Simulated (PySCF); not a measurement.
A species of formula C5H6O has this rotational fingerprint, computed with wB97X-D/def2-SVPD in PySCF (dipole) on a GFN2-xTB geometry, gas phase:

* Rotational constants: A = 9052, B = 3418, C = 2520 MHz
* Dipole components: |μa| = 0.87 D, |μb| = 0.45 D, |μc| = 0.00 D
* Inertial defect: -3.13 u·Å²
* κ: -0.72

**Question.** Which structure is it? (One computed conformer of each.)
A. `C1=COC=CC1` (4H-pyran)
B. `C1(=C)C=COC1`
C. `Cc1ccoc1`
D. `[CH:1]#[C:2]/[CH:3]=[CH:4]/[O:5][CH3:6]` with C3–C4–O5–C6 0°
E. `[CH2:1]=[CH:2][C:3](=[CH2:4])[CH:5]=[O:6]` with C1–C2–C3–C4 180°, C2–C3–C5–O6 180°

**Answer.** C. It is Cc1ccoc1, an asymmetric top, point group Cs. The candidates at the same level (rigid rotor, commonest isotopes):

```
     SMILES  A (MHz)  B (MHz)  C (MHz)  μa (D)  μb (D)  μc (D)  Δ (u·Å²)  point group                        rotor
 C1=COC=CC1     5783     5191     2783    1.01    0.00    0.00     -3.12          C2v               asymmetric top
   Cc1ccoc1     9052     3418     2520    0.87    0.45    0.00     -3.13           Cs               asymmetric top
 C=C1C=COC1     8235     3628     2559    0.16    0.20    0.00     -3.18           Cs               asymmetric top
 C#C/C=C/OC    18113     1618     1500    1.31    0.93    0.00     -3.21           Cs  near-prolate asymmetric top
C=CC(=C)C=O     6558     2744     1934    2.71    0.94    0.00      0.00           Cs               asymmetric top
```

`C#C/C=C/OC` has A 100 % too high; `C1=COC=CC1` has B 52 % too high; `C=CC(=C)C=O` has A 28 % too low; `C=C1C=COC1` has A 9 % too low. In the right answer the mirror of this Cs structure is the ab plane, so μc vanishes by symmetry. No structure here is proved a minimum.

Run times: 5 timed runs behind this (TDDFT wB97X-D/def2-SVPD; inputs of 12 atoms) took 18 to 38 s of wall time each (median 20 s), on one thread of Arm Neoverse N1 (where recorded). Some hosts were shared with other jobs, which can slow a run.
